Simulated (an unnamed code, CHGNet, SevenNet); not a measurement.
How the formation enthalpy of 1T (CdI2-type) PdTe2 moves with the method

No measured value is used here.

```csv
level (code),value (eV/atom)
CHGNet 0.3.0 (CHGNet),…
SevenNet-l3i5 (SevenNet),-0.352
LDA (unnamed code),-0.378
PBE (unnamed code),-0.328
PBEsol (unnamed code),-0.368
HSE06 (unnamed code),-0.410
PBE0 (unnamed code),…
```

### Question
Fill in the missing entries.

### Answer

- CHGNet 0.3.0 (CHGNet), value (eV/atom): -0.526
- PBE0 (unnamed code), value (eV/atom): -0.399

Density-functional levels without +SOC have no spin–orbit coupling, which shifts binding energies of heavy elements. CHGNet 0.3.0: the energies of CHGNet 0.3.0 hold corrections fitted to measured formation enthalpies. LDA, PBE, PBEsol, HSE06, PBE0: the cell comes from a level without a dispersion term, which matters for the spacing of layers, chains or molecules. Each level is taken at its own relaxed cell. Cutoffs and k meshes differ between the levels. The unnamed code's density-functional and Hartree–Fock values are scalar-relativistic unless marked +SOC, with PAW data made under PBE.

Machine-learned potentials (CHGNet 0.3.0, SevenNet-l3i5) are trained on DFT data, which may include these solids.
